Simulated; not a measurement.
Diamond-structure Si was calculated with HSE06 (plane waves, PAW).

An unreconstructed slab of the (111) face, with its geometry from r²SCAN, is cut so that each surface atom keeps one bond and has three dangling ones. This isn't the usual (111) termination, which leaves one dangling bond per surface atom and costs less energy. The slab has 12 atoms, two equal faces of 12.834 Å² each and an energy of -7630.3176 eV. A bulk cell of 6 atoms with the same orientation and in-plane k mesh has -3817.7336 eV. Energies are extrapolated to zero smearing. Both runs are without spin polarisation; dangling bonds can carry moments, which would lower the slab's energy and so γ.

Run with plane-wave cutoff 500 eV, 6×6×1 k mesh (along the axes of the cell as run), gaussian smearing 0.02 eV, scalar-relativistic PAW data made under PBE.

Worked out: γ = (E_slab − N E_bulk per atom)/2A = [-7630.3176 − 12 × (-3817.7336/6)]/(2 × 12.834) = 0.2006 eV/Å². With 16.022 J/m² per eV/Å² this is 3.21 J/m², or 2.57 eV per surface cell and face.

Note: the run warned that the count of filled bands differs between k points; the run warned that its SCF threshold was loose for the stress; the run warned that its exchange threshold was loose for the stress.
